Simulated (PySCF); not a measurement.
# One shape, several levels: CH4P2 (SMILES C=PP)

Wanted: a comparison of 6 runs (HF/def2-TZVPD, PBE0/6-31G, PBE0/TZP-DKH, MP2/6-311+G*) of CH4P2. 

The results are computed with PySCF 2.14.0.

1 further run of the same task is left out (set aside as unsound or not needed).

## 1. The system as given

The species is CH4P2 (7 atoms), meant as a singlet with charge 0. SMILES: `C=PP`. The shape is that of a GFN2-xTB optimisation. This is one conformer, not always the lowest.

Bond lengths: C1–P2 1.668 Å, P2–P3 2.209 Å, C1–H4 1.077 Å, C1–H5 1.079 Å, P3–H6 1.393 Å, P3–H7 1.394 Å. Angles: C1–P2–P3 103.3°, P2–C1–H4 118.9°, P2–C1–H5 125.4°, P2–P3–H6 94.8°, P2–P3–H7 95.0°, H4–C1–H5 115.7°, H6–P3–H7 91.7°.

## 2. A stability test at HF/def2-TZVPD (run 1)

Input file job.py:

```python
from pyscf import gto

mol = gto.Mole()
mol.atom = '''
C       -1.001430      -0.028190      -0.756300
P       -0.548030      -1.204790       0.334900
P        1.296360      -0.384260       1.230910
H       -1.891650      -0.178130      -1.344390
H       -0.473090       0.895960      -0.934670
H        0.765060       0.884710       1.452450
H        1.852780       0.014700       0.017100
'''
mol.basis = 'def2-tzvpd'
mol.verbose = 4
mol.max_memory = 1860
mol.build()

hf = mol.RHF()
hf.kernel()

etot = hf.e_tot
print('Final energy', etot)
mo_i, mo_e, stable_i, stable_e = hf.stability(internal=True, external=True, return_status=True)
print('stable: internal', stable_i, 'external', stable_e)
```

The run is started by

```bash
OMP_NUM_THREADS=1 python job.py
```

The log of the run:

```text
PySCF version 2.14.0

[... 63 lines left out ...]
converged SCF energy = -721.664095232033
Final energy -721.6640952320329
[... 6 lines left out ...]
stable: internal True external False
```

Run time: 65 s. Hardware: 1 thread of Arm Neoverse V1, shared host; peak memory 0.73 GiB.

## 3. A stability test at HF/def2-TZVPD (density fitting with aug-cc-pvtz-jkfit) (run 2)

Input file input.py:

```python
from pyscf import gto

molecule = gto.M(
    atom='''
C       -1.001430      -0.028190      -0.756300
P       -0.548030      -1.204790       0.334900
P        1.296360      -0.384260       1.230910
H       -1.891650      -0.178130      -1.344390
H       -0.473090       0.895960      -0.934670
H        0.765060       0.884710       1.452450
H        1.852780       0.014700       0.017100
''',
    verbose=4,
    max_memory=1860,
    basis='def2-tzvpd',
)

mf = molecule.RHF()
mf = mf.density_fit(auxbasis='aug-cc-pvtz-jkfit')
mf.kernel()

etot = mf.e_tot
print('Final energy', etot)
mo_i, mo_e, stable_i, stable_e = mf.stability(internal=True, external=True, return_status=True)
print('stable: internal', stable_i, 'external', stable_e)
```

The run is started by

```bash
OMP_NUM_THREADS=1 python input.py
```

The log of the run:

```text
PySCF version 2.14.0

[... 64 lines left out ...]
converged SCF energy = -721.663933532069
Final energy -721.6639335320691
[... 6 lines left out ...]
stable: internal True external False
```

Run time: 2.2 min. Hardware: 1 thread of Arm Neoverse V1, shared host; peak memory 0.27 GiB.

Run 3 isn't shown in full; the table further down has it.

## 4. Energy and forces at PBE0/TZP-DKH (density fitting) (run 4)

Input file mol.sdf:

```

     RDKit          3D

  7  6  0  0  0  0  0  0  0  0999 V2000
   -1.0014   -0.0282   -0.7563 C   0  0  0  0  0  0  0  0  0  0  0  0
   -0.5480   -1.2048    0.3349 P   0  0  0  0  0  5  0  0  0  0  0  0
    1.2964   -0.3843    1.2309 P   0  0  0  0  0  5  0  0  0  0  0  0
   -1.8917   -0.1781   -1.3444 H   0  0  0  0  0  0  0  0  0  0  0  0
   -0.4731    0.8960   -0.9347 H   0  0  0  0  0  0  0  0  0  0  0  0
    0.7651    0.8847    1.4525 H   0  0  0  0  0  0  0  0  0  0  0  0
    1.8528    0.0147    0.0171 H   0  0  0  0  0  0  0  0  0  0  0  0
  2  1  2  0
  3  2  3  0
  4  1  1  0
  5  1  1  0
  6  3  1  0
  7  3  1  0
M  END
$$$$
```

Input file input.py:

```python
# C=PP
from pyscf import gto, dft
from rdkit import Chem

rd = Chem.MolFromMolFile('mol.sdf', removeHs=False, sanitize=False)
xyz = rd.GetConformer().GetPositions()
geom = [(a.GetSymbol(), tuple(x)) for a, x in zip(rd.GetAtoms(), xyz)]
for s, x in geom:
    print('%-2s %12.6f %12.6f %12.6f' % (s, *x))

molecule = gto.M(
    atom=geom,
    basis='tzp-dkh',
    max_memory=1860,
    verbose=3,
)

calc0 = dft.RKS(molecule, xc='pbe0')
calc0 = calc0.density_fit()
calc0.kernel()

e_tot = calc0.e_tot
print(f'total energy: {e_tot:.8f} hartree')
grad = calc0.nuc_grad_method().kernel()
```

The run is started by

```bash
OMP_NUM_THREADS=1 python input.py
```

The log of the run:

```text
C     -1.001400    -0.028200    -0.756300
P     -0.548000    -1.204800     0.334900
P      1.296400    -0.384300     1.230900
H     -1.891700    -0.178100    -1.344400
H     -0.473100     0.896000    -0.934700
H      0.765100     0.884700     1.452500
H      1.852800     0.014700     0.017100

WARN: Even tempered Gaussians are generated as DF auxbasis for  C H P

converged SCF energy = -722.692760300328
total energy: -722.69276030 hartree
--------------- DFRKS gradients ---------------
         x                y                z
0 C    -0.0034656446     0.0055285045    -0.0061297921
1 P     0.0103833013     0.0009605964     0.0072923779
2 P    -0.0083834092     0.0081983379    -0.0111741531
3 H     0.0059286614     0.0015387541     0.0036113216
4 H    -0.0023485616    -0.0035177472     0.0004604865
5 H     0.0047830152    -0.0110423706    -0.0047793545
6 H    -0.0069083737    -0.0016692508     0.0107262504
----------------------------------------------
```

Wall time 26 s (1 thread of Arm Neoverse V1, shared host); peak memory 1.5 GiB.

Run 5 isn't shown in full; the table further down has it.

## 5. The energy at MP2/6-311+G(d) (density fitting) (run 6)

Input file input.py:

```python
# C=PP
from pyscf import gto, mp

molecule = gto.M(
    atom='''
C       -1.001430      -0.028190      -0.756300
P       -0.548030      -1.204790       0.334900
P        1.296360      -0.384260       1.230910
H       -1.891650      -0.178130      -1.344390
H       -0.473090       0.895960      -0.934670
H        0.765060       0.884710       1.452450
H        1.852780       0.014700       0.017100
''',
    basis='6-311+g*',
    max_memory=1860,
    verbose=4,
    symmetry=True,
)

mf = molecule.RHF()
mf = mf.density_fit()
mf.kernel()

pt = mp.MP2(mf, frozen=11).run()
energy = pt.e_tot
print('E = %.10f Eh' % energy)
```

The run is started by

```bash
OMP_NUM_THREADS=1 python input.py
```

The log of the run:

```text
PySCF version 2.14.0

[... 71 lines left out ...]
converged SCF energy = -721.634227951442
[... 1 line left out ...]
******** <class 'pyscf.mp.dfmp2.DFRMP2'> ********
nocc = 9, nmo = 83
frozen orbitals 11
E(DFRMP2) = -721.989040974952  E_corr = -0.354813023509495
E(SCS-DFRMP2) = -721.989848060619  E_corr = -0.355620109176939
E_corr(same-spin) = -0.0809486758089856
E_corr(oppo-spin) = -0.273864347700509
E = -721.9890409750 Eh
```

Wall time 1.6 s (1 thread of Arm Neoverse V1, shared host); peak memory 0.16 GiB.

## 6. The series

```
run                                                   level  integral approximation       task  energy (Eh)  dipole moment (D) of the reference  HOMO energy (eV)  LUMO energy (eV)  wall time
  1                                           HF/def2-TZVPD                    none  stability  -721.664095                                1.75             -9.82              1.11       65 s
  2  HF/def2-TZVPD (density fitting with aug-cc-pvtz-jkfit)       aug-cc-pvtz-jkfit  stability  -721.663934                                1.75             -9.82              1.11    2.2 min
  3                     PBE0/6-31G (sfX2C, density fitting)                    auto   gradient  -724.220658                                2.71             -7.42             -2.02      5.1 s
  4                          PBE0/TZP-DKH (density fitting)                    auto   gradient  -722.692760                                1.68             -7.46             -2.18       26 s
  5                   PBE0/TZP-DKH (sfX2C, density fitting)                    auto   gradient  -724.555971                                1.64             -7.45             -2.17       29 s
  6                          MP2/6-311+G* (density fitting)                    auto     energy  -721.989041                                1.93             -9.87              0.98      1.6 s
```

## 7. Summary of results

```
                                           quantity          value
                                run 6: total energy  -721.98904 Eh
        run 6: dipole moment (Hartree–Fock density)         1.93 D
         run 6: HOMO energy (Hartree–Fock orbitals)       -9.87 eV
         run 6: LUMO energy (Hartree–Fock orbitals)        0.98 eV
       run 6: HOMO–LUMO gap (Hartree–Fock orbitals)       10.85 eV
run 6: correlation energy (11 core orbitals frozen)     -354.8 mEh
```

What this shows: Over runs 1, 2, 3, 4, 5 the dipole moment (its size) runs from 1.64 D (PBE0/TZP-DKH) to 2.71 D (PBE0/6-31G). Over runs 1, 2, 3, 4, 5 the HOMO–LUMO gap runs from 5.27 eV (PBE0/TZP-DKH) to 10.93 eV (HF/def2-TZVPD). The two ends differ in method and basis. Some runs of one species differ in core potentials or relativity; totals across that change don't compare. In run 4 relativity is left out where basis or elements ask for it. All runs together took 4.3 min, the longest 2.2 min.
